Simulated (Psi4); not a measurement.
**One shape, several levels: triplet BH2Cl**

We compute a comparison of 3 runs (UHF/def2-TZVP, USVWN5/def2-TZVP, UCCSD/def2-TZVP) of triplet BH2Cl. 

Program for the calculation: Psi4 1.11.

## Step 1: The molecule

BH2Cl: 4 atoms, total charge 0, spin state triplet. As SMILES of the parent species, `BCl`. The coordinates come from a PBE0-D4/def2-TZVP relaxation. That shape belongs to the parent species and isn't relaxed for this state.

Bond lengths: B1–Cl2 1.733 Å, B1–H3 1.190 Å, B1–H4 1.190 Å. Angles: Cl2–B1–H3 118.1°, Cl2–B1–H4 118.1°, H3–B1–H4 123.7°.

## Step 2: Energy and forces at UHF/def2-TZVP (run 1)

The input, run_ase.py:

```python
import numpy as np
from ase.calculators.psi4 import Psi4
from ase import Atoms

atoms = Atoms(['B', 'Cl', 'H', 'H'], positions=[
    [-0.116700, 0.021700, -0.075300],
    [1.365000, -0.395300, 0.721200],
    [-1.106200, -0.559500, 0.240400],
    [-0.086600, 0.872800, -0.906600],
])
calc = Psi4(atoms=atoms, method='scf', basis='def2-TZVP', memory='1600MB', num_threads=1, charge=0, multiplicity=3, label='bclh2', reference='uhf')
calc.psi4.set_options({'puream': True, 'e_convergence': 1e-09, 'd_convergence': 1e-08, 'scf_type': 'pk', 'maxiter': 200})
atoms.calc = calc

forces = atoms.get_forces()
print(f'energy: {atoms.get_potential_energy():.6f} eV')
print('forces / eV A^-1')
print(np.round(forces, 5))
```

On the command line:

```bash
python run_ase.py
```

bclh2.dat:

```text
[...]
  Running in c1 symmetry.
[...]
  Nuclear repulsion =   37.783015982108225
[...]
  Multiplicity = 3
[...]
  Nalpha       = 13
  Nbeta        = 11
[...]
    Number of basis functions: 80
[...]
   @UHF iter   1:  -485.16646597632581   -3.30058e-01   2.54978e-03 ADIIS/DIIS
[...]
   @UHF iter  18:  -485.20123580437058   -3.35376e-12   6.64276e-09 DIIS
[...]
   @S^2 Observed:                2.020844349E+00
[...]
    Orbital Energies [Eh]
    ---------------------
    Alpha Occupied:
       1A   -104.955778     2A    -10.681179     3A     -8.164272
       4A     -8.144468     5A     -8.143161     6A     -7.583995
       7A     -1.229174     8A     -0.749199     9A     -0.649062
      10A     -0.588341    11A     -0.572901    12A     -0.493729
      13A     -0.243492
    Alpha Virtual:
      14A      0.137973    15A      0.160214    16A      0.175271
      17A      0.221475    18A      0.225538    19A      0.288577
      20A      0.304547    21A      0.385459    22A      0.396431
      23A      0.437320    24A      0.462794    25A      0.492385
[...]
  @UHF Final Energy:  -485.20123580437058
   => Energetics <=
    Nuclear Repulsion Energy =             37.7830159821082248
    One-Electron Energy =                -742.8453128706157713
    Two-Electron Energy =                 219.8610610841368782
    Total Energy =                       -485.2012358043706399
  UHF NO Occupations:
  HONO-2 :   11  A 1.9960136
  HONO-1 :   12  A 1.0000000
[...]
 Multipole Moments:
 ------------------------------------------------------------------------------------
     Multipole            Electronic (a.u.)      Nuclear  (a.u.)        Total (a.u.)
 ------------------------------------------------------------------------------------
 L = 1.  Multiply by 2.5417464519 to convert [e a0] to [Debye]
 Dipole X            :          3.1007837           -2.2620037            0.8387800
 Dipole Y            :         -0.8725626            0.6365030           -0.2360596
 Dipole Z            :          1.6667382           -1.2158337            0.4509046
 Magnitude           :                                                    0.9811172
[...]
  -Total Gradient:
     Atom            X                  Y                   Z
    ------   -----------------  -----------------  -----------------
       1        0.031116282704    -0.008732025254     0.016703580009
       2       -0.023789645786     0.006697792274    -0.012791303292
       3       -0.001398036199     0.004215609862    -0.004520541107
       4       -0.005928600724    -0.002181376880     0.000608264389
[...]
```

On the terminal:

```text
energy: -13202.998127 eV
forces / eV A^-1
[[-1.60006  0.44902 -0.85893]
 [ 1.22331 -0.34441  0.65776]
 [ 0.07189 -0.21678  0.23246]
 [ 0.30486  0.11217 -0.03128]]
```

Wall time 4.5 s (1 thread of Intel Xeon 6975P-C (Granite Rapids), shared host); peak memory 0.29 GiB.

## Step 3: A single-point energy at USVWN5/def2-TZVP (run 2)

The input, job.inp:

```
memory 1600 MB

molecule system {
  0 3
  B
  Cl 1 1.733129
  H 1 1.190198 2 118.12329
  H 1 1.1901 3 123.74734 2 -179.99888
  symmetry c1
  no_reorient
  no_com
}

set basis def2-TZVP
set reference uks
set puream true
set e_convergence 1e-09
set d_convergence 1e-08
set scf_type pk
set dft_radial_points 99
set dft_spherical_points 590
set maxiter 200

e_tot = energy('scf', dft_functional={"name": "SVWN5", "x_functionals": {"LDA_X": {}}, "c_functionals": {"LDA_C_VWN": {}}})
print_variables()
```

On the command line:

```bash
psi4 job.inp job.out -n 1
```

job.out:

```text
[...]
  Running in c1 symmetry.
[...]
  Nuclear repulsion =   37.783013219518146
[...]
  Multiplicity = 3
[...]
  Nalpha       = 13
  Nbeta        = 11
[...]
    Number of basis functions: 80
[...]
   @UKS iter   1:  -483.95611315454005    2.19105e-01   9.32427e-03 DIIS/ADIIS
[...]
   @UKS iter  12:  -484.33764290066722   -4.17231e-11   6.89681e-09 DIIS
[...]
   @S^2 Observed:                2.001993418E+00
[...]
    Orbital Energies [Eh]
    ---------------------
    Alpha Occupied:
       1A   -100.358414     2A     -9.193922     3A     -7.051745
       4A     -7.046882     5A     -7.041762     6A     -6.448486
       7A     -0.812535     8A     -0.496412     9A     -0.404042
      10A     -0.388009    11A     -0.351044    12A     -0.316776
      13A     -0.122926
    Alpha Virtual:
      14A      0.021052    15A      0.030927    16A      0.073948
      17A      0.075131    18A      0.104474    19A      0.106003
      20A      0.121504    21A      0.217638    22A      0.239950
      23A      0.244182    24A      0.280648    25A      0.298328
[...]
  @UKS Final Energy:  -484.33764290066722
   => Energetics <=
    Nuclear Repulsion Energy =             37.7830132195181463
    One-Electron Energy =                -743.6347814627740718
    Two-Electron Energy =                 252.6589287741496150
    DFT Exchange-Correlation Energy =     -31.1448034315608702
    Empirical Dispersion Energy =           0.0000000000000000
    VV10 Nonlocal Energy =                  0.0000000000000000
    Total Energy =                       -484.3376429006672197
[...]
 Multipole Moments:
 ------------------------------------------------------------------------------------
     Multipole            Electronic (a.u.)      Nuclear  (a.u.)        Total (a.u.)
 ------------------------------------------------------------------------------------
 L = 1.  Multiply by 2.5417464519 to convert [e a0] to [Debye]
 Dipole X            :         -0.0000093            0.0000181            0.0000089
 Dipole Y            :         -0.0000684            0.0001368            0.0000684
 Dipole Z            :          2.8656710           -2.6457608            0.2199102
 Magnitude           :                                                    0.2199102
[...]
```

Wall time 7.2 s (1 thread of Intel Xeon 6975P-C (Granite Rapids), shared host); peak memory 0.42 GiB.

## Step 4: A single-point energy at UCCSD/def2-TZVP (run 3)

The input, job.json:

```json
{
  "schema_name": "qcschema_input",
  "schema_version": 1,
  "molecule": {
    "schema_name": "qcschema_molecule",
    "schema_version": 2,
    "symbols": ["B", "Cl", "H", "H"],
    "geometry": [-0.22053104, 0.04100706, -0.14229638, 2.57947616, -0.74700874, 1.36287048, -2.09041504, -1.05730177, 0.45429016, -0.16365028, 1.64935296, -1.7132257],
    "molecular_charge": 0,
    "molecular_multiplicity": 3,
    "fix_symmetry": "c1"
  },
  "driver": "energy",
  "model": {
    "method": "ccsd",
    "basis": "def2-TZVP"
  },
  "keywords": {
    "reference": "uhf",
    "puream": true,
    "e_convergence": 1e-09,
    "d_convergence": 1e-08,
    "scf_type": "pk",
    "num_frozen_docc": 6,
    "maxiter": 200
  }
}
```

On the command line:

```bash
psi4 --qcschema job.json -n 1 --memory 1600MB
```

stdout:

```text
[...]
  Running in c1 symmetry.
[...]
  Nuclear repulsion =   37.783015980830257
[...]
  Multiplicity = 3
[...]
  Nalpha       = 13
  Nbeta        = 11
[...]
    Number of basis functions: 80
[...]
   @UHF iter   1:  -485.16646597604517   -3.30058e-01   2.54978e-03 DIIS/ADIIS
[...]
   @UHF iter  18:  -485.20123580446142   -3.58114e-12   6.64303e-09 DIIS
[...]
   @S^2 Observed:                2.020844349E+00
[...]
    Orbital Energies [Eh]
    ---------------------
    Alpha Occupied:
       1A   -104.955778     2A    -10.681179     3A     -8.164272
       4A     -8.144468     5A     -8.143161     6A     -7.583995
       7A     -1.229174     8A     -0.749199     9A     -0.649062
      10A     -0.588341    11A     -0.572901    12A     -0.493729
      13A     -0.243492
    Alpha Virtual:
      14A      0.137973    15A      0.160214    16A      0.175271
      17A      0.221475    18A      0.225538    19A      0.288577
      20A      0.304547    21A      0.385459    22A      0.396431
      23A      0.437320    24A      0.462794    25A      0.492385
[...]
  @UHF Final Energy:  -485.20123580446142
   => Energetics <=
    Nuclear Repulsion Energy =             37.7830159808302568
    One-Electron Energy =                -742.8453128605710845
    Two-Electron Energy =                 219.8610610752794514
    Total Energy =                       -485.2012358044614189
  UHF NO Occupations:
  HONO-2 :   11  A 1.9960136
  HONO-1 :   12  A 1.0000000
[...]
 Multipole Moments:
 ------------------------------------------------------------------------------------
     Multipole            Electronic (a.u.)      Nuclear  (a.u.)        Total (a.u.)
 ------------------------------------------------------------------------------------
 L = 1.  Multiply by 2.5417464519 to convert [e a0] to [Debye]
 Dipole X            :          3.1007837           -2.2620037            0.8387801
 Dipole Y            :         -0.8725626            0.6365030           -0.2360596
 Dipole Z            :          1.6667382           -1.2158337            0.4509046
 Magnitude           :                                                    0.9811172
[...]
      * MP2 total energy                      = -485.480567983638878
[...]
      * CCSD total energy                     = -485.522308041961537
[...]
```

The result, in JSON:

```text
{
 "driver": "energy",
 "model": {
  "method": "ccsd",
  "basis": "def2-TZVP"
 },
 "success": true,
 "return_result": -485.52230804196154,
 "properties": {
  "calcinfo_nbasis": 80,
  "calcinfo_nmo": 80,
  "calcinfo_nalpha": 13,
  "calcinfo_nbeta": 11,
  "calcinfo_natom": 4,
  "nuclear_repulsion_energy": 37.78301598083026,
  "return_energy": -485.52230804196154,
  "scf_one_electron_energy": -742.8453128605711,
  "scf_two_electron_energy": 219.86106107527945,
  "scf_dipole_moment": [0.8387800527661158, -0.23605959224847417, 0.4509045606174873],
  "scf_total_energy": -485.2012358044614,
  "scf_iterations": 18,
  "mp2_same_spin_correlation_energy": -0.0652050252141646,
  "mp2_opposite_spin_correlation_energy": -0.21412715396252013,
  "mp2_singles_energy": -1.4564563943237916e-27,
  "mp2_doubles_energy": -0.27933217917668474,
  "mp2_correlation_energy": -0.27933217917668474,
  "mp2_total_energy": -485.4805679836389,
  "ccsd_same_spin_correlation_energy": -0.06750662398534468,
  "ccsd_opposite_spin_correlation_energy": -0.2535656135139527,
  "ccsd_singles_energy": -9.915586938984387e-17,
  "ccsd_doubles_energy": -0.32107223749929736,
  "ccsd_correlation_energy": -0.3210722374992975,
  "ccsd_total_energy": -485.52230804196154,
  "ccsd_iterations": 20
 }
}
```

Run time: 22 s. Hardware: 1 thread of Intel Xeon 6975P-C (Granite Rapids), shared host; peak memory 0.56 GiB.

## Step 5: All runs side by side

| run | level | task | frozen core orbitals | energy (Eh) | dipole moment (D) | HOMO energy (eV) | LUMO energy (eV) | wall time |
| --- | --- | --- | --- | --- | --- | --- | --- | --- |
| 1 | UHF/def2-TZVP | gradient | 0 | -485.201236 | 2.49 | -6.63 | -2.87 | 4.5 s |
| 2 | USVWN5/def2-TZVP | energy | 0 | -484.337643 | 0.56 | -3.34 | – | 7.2 s |
| 3 | UCCSD/def2-TZVP | energy | 6 | -485.522308 | – | -6.63 | -2.87 | 22 s |

## Step 6: What came out

| quantity | value |
| --- | --- |
| run 3: total energy | -485.52231 Eh |
| run 3: HOMO energy (Hartree–Fock orbitals) (highest over α and β) | -6.63 eV |
| run 3: LUMO energy (Hartree–Fock orbitals) (lowest over α and β) | -2.87 eV |
| run 3: correlation energy (6 core orbitals frozen) | -321.1 mEh |
| run 3: ⟨S²⟩ of the reference determinant | 2.021 |
| run 3: T1 diagnostic | 0.077 |

**Reading.** In run 3 the T1 diagnostic is large, so a single reference may not serve. All runs together took 34 s, the longest 22 s.
